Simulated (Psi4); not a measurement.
# C2H4O2 (SMILES COC=O) at PBE0/6-311+G(d,p), part 2 of 2

Psi4 1.11. The steps go on from the part before.

### 3 The triplet: the energy at UPBE0/6-311+G(d,p)

c2h4o2.in reads:

```
memory 1.6 GB

molecule {
  0 3
  C      0.012500     1.014000    -0.113700
  O      0.065700    -0.091700     0.787600
  C      0.016500    -1.291800     0.216700
  O     -0.066200    -1.504700    -0.957200
  H     -0.916500     0.996100    -0.684900
  H      0.062500     1.905400     0.506600
  H      0.853900     0.981700    -0.806900
  H      0.064000    -2.066100     0.996100
  symmetry c1
  no_reorient
  no_com
}

set basis 6-311+G**
set reference uks
set puream true
set e_convergence 1e-09
set d_convergence 1e-08
set scf_type pk
set dft_radial_points 99
set dft_spherical_points 590
set maxiter 200

result, w = energy("pbe0", return_wfn=True)
oeprop(w, "MAYER_INDICES", "WIBERG_LOWDIN_INDICES", "DIPOLE")
```

Started as:

```sh
$ psi4 -n 1 c2h4o2.in c2h4o2.out
```

c2h4o2.out:

```text
Psi4 1.11 release

   => Loading Basis Set <=

    Name: 6-311+G**
    Role: ORBITAL
    Keyword: BASIS

         ---------------------------------------------------------
                                   SCF
                              UKS Reference
                        1 Threads,   1525 MiB Core
         ---------------------------------------------------------

  ==> Geometry <==

    Molecular point group: c1
    Full point group: C1

    Geometry (in Angstrom), charge = 0, multiplicity = 3:

       Center              X                  Y                   Z               Mass
    ------------   -----------------  -----------------  -----------------  -----------------
         C            0.012500000000     1.014000000000    -0.113700000000    12.000000000000
         O            0.065700000000    -0.091700000000     0.787600000000    15.994914619570
         C            0.016500000000    -1.291800000000     0.216700000000    12.000000000000
[... 4 lines of this table left out ...]
         H            0.064000000000    -2.066100000000     0.996100000000     1.007825032230

  Running in c1 symmetry.

  Rotational constants: A =      0.66066  B =      0.20035  C =      0.15834 [cm^-1]
  Rotational constants: A =  19806.13878  B =   6006.44000  C =   4746.80392 [MHz]
  Nuclear repulsion =  122.958865102773288

  Charge       = 0
  Multiplicity = 3
  Electrons    = 32
  Nalpha       = 17
  Nbeta        = 15

  ==> Algorithm <==

  SCF Algorithm Type is PK.
  DIIS enabled.
  MOM disabled.
  Fractional occupation disabled.
  Guess Type is SAD.
  Energy threshold   = 1.00e-09
  Density threshold  = 1.00e-08
  Integral threshold = 1.00e-12

  ==> Primary Basis <==

  Basis Set: 6-311+G**
    Blend: 6-311+G**
    Number of shells: 56
    Number of basis functions: 112
    Number of Cartesian functions: 116
    Spherical Harmonics?: true
    Max angular momentum: 2

  ==> DFT Potential <==

   => LibXC <=

    Version 7.1.2

   => Composite Functional: PBE0 <=

    PBE0 Hyb-GGA Exchange-Correlation Functional

    Deriv               =              1
    GGA                 =           TRUE
    Meta                =          FALSE

    Exchange Hybrid     =           TRUE
    MP2 Hybrid          =          FALSE

   => Exchange Functionals <=

    0.7500   Perdew, Burke & Ernzerhof

   => Exact (HF) Exchange <=

    0.2500               HF

   => Correlation Functionals <=

    1.0000   Perdew, Burke & Ernzerhof

   => LibXC Density Thresholds  <==

    XC_HYB_GGA_XC_PBEH:  1.00E-15

   => Molecular Quadrature <=

    Radial Scheme          =       TREUTLER
    Pruning Scheme         =           NONE
    Nuclear Scheme         =       TREUTLER

    Blocking Scheme        =         OCTREE
    BS radius alpha        =              1
    Pruning alpha          =              1
    Radial Points          =             99
    Spherical Points       =            590
    Total Points           =         447444
    Total Blocks           =           3191
    Max Points             =            256
    Max Functions          =            112
    Weights Tolerance      =       1.00E-15

  ==> Integral Setup <==

  Using in-core PK algorithm.
   Calculation information:
      Number of atoms:                   8
      Number of AO shells:              56
      Number of primitives:            100
      Number of atomic orbitals:       116
      Number of basis functions:       112

      Integral cutoff                 1.00e-12
      Number of threads:                 1

  Performing in-core PK
  Using 40049912 doubles for integral storage.
  We computed 1206617 shell quartets total.
  Whereas there are 1274406 unique shell quartets.

  ==> DiskJK: Disk-Based J/K Matrices <==

    J tasked:                  Yes
    K tasked:                  Yes
    wK tasked:                  No
    Memory [MiB]:             1029
    Schwarz Cutoff:          1E-12

  Cached 9.1% of DFT collocation blocks in 0.108 [GiB].

  Minimum eigenvalue in the overlap matrix is 1.0620006949E-03.
  Reciprocal condition number of the overlap matrix is 1.2109089537E-04.
    Using symmetric orthogonalization.

  ==> Pre-Iterations <==

  SCF Guess: Superposition of Atomic Densities via on-the-fly atomic UHF (no occupation information).

   -------------------------
    Irrep   Nso     Nmo
   -------------------------
     A        112     112
   -------------------------
    Total     112     112
   -------------------------

  ==> Iterations <==

                        Total Energy        Delta E     RMS |[F,P]|

   @UKS iter SAD:  -228.29037846207427   -2.28290e+02   0.00000e+00
   @UKS iter   1:  -228.49126349549681   -2.00885e-01   5.67658e-03 ADIIS/DIIS
   @UKS iter   2:  -228.46916707986810    2.20964e-02   6.06169e-03 ADIIS/DIIS
   @UKS iter   3:  -228.67640847824069   -2.07241e-01   1.09590e-03 ADIIS/DIIS
   @UKS iter   4:  -228.68099484112440   -4.58636e-03   4.36881e-04 ADIIS/DIIS
   @UKS iter   5:  -228.68196375035686   -9.68909e-04   1.42620e-04 ADIIS/DIIS
   @UKS iter   6:  -228.68207132584197   -1.07575e-04   5.47180e-05 DIIS
   @UKS iter   7:  -228.68209456471203   -2.32389e-05   1.83007e-05 DIIS
   @UKS iter   8:  -228.68209843269642   -3.86798e-06   3.97508e-06 DIIS
   @UKS iter   9:  -228.68209865496246   -2.22266e-07   1.24081e-06 DIIS
   @UKS iter  10:  -228.68209867142696   -1.64645e-08   6.30387e-07 DIIS
   @UKS iter  11:  -228.68209867438401   -2.95705e-09   1.93589e-07 DIIS
   @UKS iter  12:  -228.68209867480536   -4.21352e-10   4.57685e-08 DIIS
   @UKS iter  13:  -228.68209867484930   -4.39400e-11   1.75076e-08 DIIS
   @UKS iter  14:  -228.68209867485712   -7.81597e-12   7.94978e-09 DIIS
  Energy and wave function converged.

  ==> Post-Iterations <==

   Electrons on quadrature grid:
      Nalpha   =   17.0000009066 ; deviation = 9.066e-07
      Nbeta    =   15.0000009909 ; deviation = 9.909e-07
      Ntotal   =   32.0000018974 ; deviation = 1.897e-06

   @Spin Contamination Metric:   6.122325864E-03
   @S^2 Expected:                2.000000000E+00
   @S^2 Observed:                2.006122326E+00
   @S   Expected:                1.000000000E+00
   @S   Observed:                1.000000000E+00

    Orbital Energies [Eh]
    ---------------------

    Alpha Occupied:

       1A    -19.298971     2A    -19.252840     3A    -10.291263
       4A    -10.280891     5A     -1.195153     6A     -1.102396
       7A     -0.767024     8A     -0.632822     9A     -0.585811
      10A     -0.552276    11A     -0.525958    12A     -0.459943
      13A     -0.459782    14A     -0.409534    15A     -0.382141
      16A     -0.354784    17A     -0.113386

    Alpha Virtual:

      18A      0.013547    19A      0.031752    20A      0.046696
      21A      0.050608    22A      0.050764    23A      0.078161
      24A      0.086301    25A      0.124920    26A      0.148033
[... 28 lines of this table left out ...]
     111A     49.996713   112A     50.016698

    Beta Occupied:

       1A    -19.269469     2A    -19.245949     3A    -10.281034
       4A    -10.279848     5A     -1.145231     6A     -1.066494
       7A     -0.755754     8A     -0.600532     9A     -0.534206
      10A     -0.522952    11A     -0.495036    12A     -0.439502
      13A     -0.418020    14A     -0.373968    15A     -0.324501

    Beta Virtual:

      16A     -0.199186    17A      0.017698    18A      0.034920
      19A      0.040633    20A      0.051328    21A      0.058953
      22A      0.064394    23A      0.085010    24A      0.107967
[... 28 lines of this table left out ...]
     109A     23.995097   110A     24.055609   111A     50.007276
     112A     50.038482

    Final Occupation by Irrep:
              A
    DOCC [    15 ]
    SOCC [     2 ]
    NA   [    17 ]
    NB   [    15 ]

  @UKS Final Energy:  -228.68209867485712

   => Energetics <=

    Nuclear Repulsion Energy =            122.9588651027732880
    One-Electron Energy =                -554.9966311894067985
    Two-Electron Energy =                 225.5911021896489501
    DFT Exchange-Correlation Energy =     -22.2354347778725661
    Empirical Dispersion Energy =           0.0000000000000000
    VV10 Nonlocal Energy =                  0.0000000000000000
    Total Energy =                       -228.6820986748571158

  UHF NO Occupations:
  HONO-2 :   15  A 1.9989761
  HONO-1 :   16  A 1.0000000
  HONO-0 :   17  A 1.0000000
  LUNO+0 :   18  A 0.0010239
  LUNO+1 :   19  A 0.0007156
  LUNO+2 :   20  A 0.0006498
  LUNO+3 :   21  A 0.0003156

Computation Completed

Properties will be evaluated at   0.000000,   0.000000,   0.000000 [a0]

Properties computed using the SCF density matrix

 Multipole Moments:

 ------------------------------------------------------------------------------------
     Multipole            Electronic (a.u.)      Nuclear  (a.u.)        Total (a.u.)
 ------------------------------------------------------------------------------------

 L = 1.  Multiply by 2.5417464519 to convert [e a0] to [Debye]
 Dipole X            :         -0.4430892            0.4420069           -0.0010823
 Dipole Y            :         24.2711414          -23.8500445            0.4210970
 Dipole Z            :          1.3092991           -1.3755316           -0.0662325
 Magnitude           :                                                    0.4262753

 ------------------------------------------------------------------------------------

	total time  =         57 seconds =       0.95 minutes

Properties will be evaluated at   0.000000,   0.000000,   0.000000 [a0]
OEProp: No title given, name of density matrix used for the following properties is 'SCF alpha density'

 Multipole Moments:

 ------------------------------------------------------------------------------------
     Multipole            Electronic (a.u.)      Nuclear  (a.u.)        Total (a.u.)
 ------------------------------------------------------------------------------------

 L = 1.  Multiply by 2.5417464519 to convert [e a0] to [Debye]
 Dipole X            :         -0.4430892            0.4420069           -0.0010823
 Dipole Y            :         24.2711414          -23.8500445            0.4210970
 Dipole Z            :          1.3092991           -1.3755316           -0.0662325
 Magnitude           :                                                    0.4262753

 ------------------------------------------------------------------------------------

  Mayer Bond Indices:

  Total Bond Index:
  Irrep: 1 Size: 8 x 8

                 1                   2                   3                   4                   5

    1     0.00000000000000     0.83274547869307    -0.02390563268201    -0.00922259087606     0.96338188009344
    2     0.83274547869307     0.00000000000000     0.97317236776681     0.00972854935058    -0.01373931160914
    3    -0.02390563268201     0.97317236776681     0.00000000000000     1.17749994057504     0.00760235920202
[... 4 lines of this table left out ...]
    8     0.01069595878788    -0.02307651418696     0.94042003800088     0.02978384046155     0.00021207483595

                 6                   7                   8

    1     0.98423052844057     0.96338679137604     0.01069595878788
    2    -0.03466384292066    -0.01374575780730    -0.02307651418696
    3     0.00589888196031     0.00759383158903     0.94042003800088
[... 4 lines of this table left out ...]
    8     0.00086681240431     0.00021199054831     0.00000000000000

  Alpha Contribution:
  Irrep: 1 Size: 8 x 8

                 1                   2                   3                   4                   5

    1     0.00000000000000     0.42330066692280    -0.01914880580233     0.00241500163158     0.48021446971209
    2     0.42330066692280     0.00000000000000     0.32846850748636    -0.03176110228723    -0.00687041796550
    3    -0.01914880580233     0.32846850748636     0.00000000000000     0.35955636263860     0.00869059894080
[... 4 lines of this table left out ...]
    8     0.00648520448407    -0.03233591441486     0.53042214019598    -0.00808935229627     0.00018532308204

                 6                   7                   8

    1     0.49220327057153     0.48021765386989     0.00648520448407
    2    -0.01652102188852    -0.00687473859325    -0.03233591441486
    3     0.00243564132463     0.00868384552839     0.53042214019598
[... 4 lines of this table left out ...]
    8     0.00047899399931     0.00018530086946     0.00000000000000

  Beta Contribution:
  Irrep: 1 Size: 8 x 8

                 1                   2                   3                   4                   5

    1     0.00000000000000     0.40944481177027    -0.00475682687968    -0.01163759250764     0.48316741038135
    2     0.40944481177027     0.00000000000000     0.64470386028045     0.04148965163781    -0.00686889364364
    3    -0.00475682687968     0.64470386028045     0.00000000000000     0.81794357793644    -0.00108823973878
[... 4 lines of this table left out ...]
    8     0.00421075430381     0.00925940022790     0.40999789780490     0.03787319275782     0.00002675175391

                 6                   7                   8

    1     0.49202725786904     0.48316913750615     0.00421075430381
    2    -0.01814282103214    -0.00687101921404     0.00925940022790
    3     0.00346324063568    -0.00109001393936     0.40999789780490
[... 4 lines of this table left out ...]
    8     0.00038781840500     0.00002668967885     0.00000000000000

  Atomic Valences:

 #  #
 Irrep: 1
      1:    3.721312413832935
      2:    1.730420969286414
      3:    3.088281786412086
      4:    1.211090775149422
      5:    0.936983625125679
      6:    0.943081936618936
      7:    0.936974016283182
      8:    0.959114200851925

  Wiberg Bond Indices using Orthogonal Lowdin Orbitals:

  Total Bond Index:
  Irrep: 1 Size: 8 x 8

                 1                   2                   3                   4                   5

    1     0.00000000000000     1.23878198848352     0.13079470514402     0.07224831474356     0.91738562276871
    2     1.23878198848352     0.00000000000000     1.44908297101854     0.21238422482103     0.06945343835855
    3     0.13079470514402     1.44908297101854     0.00000000000000     1.93095312070206     0.02278397511080
[... 4 lines of this table left out ...]
    8     0.02136465035091     0.09108652155888     0.82028007681419     0.14179190458315     0.00068849616660

                 6                   7                   8

    1     0.92361210432958     0.91739940387013     0.02136465035091
    2     0.07016599984893     0.06945823043471     0.09108652155888
    3     0.01640341733211     0.02278151039916     0.82028007681419
[... 4 lines of this table left out ...]
    8     0.00108129049822     0.00068845139017     0.00000000000000

  Alpha Contribution:
  Irrep: 1 Size: 8 x 8

                 1                   2                   3                   4                   5

    1     0.00000000000000     0.62646141489496     0.06848353687281     0.03673124857973     0.45804115127653
    2     0.62646141489496     0.00000000000000     0.68517163147675     0.07046792903415     0.03717410128135
    3     0.06848353687281     0.68517163147675     0.00000000000000     0.88240682228044     0.01113982578119
[... 4 lines of this table left out ...]
    8     0.01343653849973     0.04557430826984     0.46655122226707     0.05151654600716     0.00032758536619

                 6                   7                   8

    1     0.46201760525930     0.45804835556602     0.01343653849973
    2     0.03536946403980     0.03717622219337     0.04557430826984
    3     0.00820993029350     0.01113798300066     0.46655122226707
[... 4 lines of this table left out ...]
    8     0.00057172399969     0.00032755476561     0.00000000000000

  Beta Contribution:
  Irrep: 1 Size: 8 x 8

                 1                   2                   3                   4                   5

    1     0.00000000000000     0.61232057358856     0.06231116827121     0.03551706616383     0.45934447149218
    2     0.61232057358856     0.00000000000000     0.76391133954179     0.14191629578688     0.03227933707720
    3     0.06231116827121     0.76391133954179     0.00000000000000     1.04854629842163     0.01164414932961
[... 4 lines of this table left out ...]
    8     0.00792811185119     0.04551221328903     0.35372885454712     0.09027535857599     0.00036091080041

                 6                   7                   8

    1     0.46159449907028     0.45935104830411     0.00792811185119
    2     0.03479653580913     0.03228200824134     0.04551221328903
    3     0.00819348703860     0.01164352739849     0.35372885454712
[... 4 lines of this table left out ...]
    8     0.00050956649853     0.00036089662457     0.00000000000000

  Atomic Valences:

 #  #
 Irrep: 1
      1:    4.221586789690445
      2:    3.200413374524153
      3:    4.393079776520873
      4:    2.385582747794521
      5:    1.087422535031255
      6:    1.080555794304148
      7:    1.087439034048282
      8:    1.076981391362134

    Psi4 run time: 0:00:57.55
```

It took 59 s on 1 thread of Intel Xeon Platinum 8375C at 2.90GHz (Ice Lake), shared host; peak memory 0.65 GiB.

### 4 Results

What follows sums up all 2 parts.

At PBE0/6-311+G**:

```
                                        quantity          value
                           singlet: total energy  -228.87713 Eh
                          singlet: dipole moment         1.92 D
                            singlet: HOMO energy       -8.43 eV
                            singlet: LUMO energy       -0.09 eV
                          singlet: HOMO–LUMO gap        8.34 eV
               singlet: largest force on an atom     0.198 eV/Å
                           triplet: total energy  -228.68210 Eh
                          triplet: dipole moment         1.08 D
     triplet: HOMO energy (highest over α and β)       -3.09 eV
                                   triplet: ⟨S²⟩          2.006
vertical energy of the triplet above the singlet       5.307 eV
```

In words: At this shape the triplet lies 5.31 eV (512 kJ/mol) above the singlet.
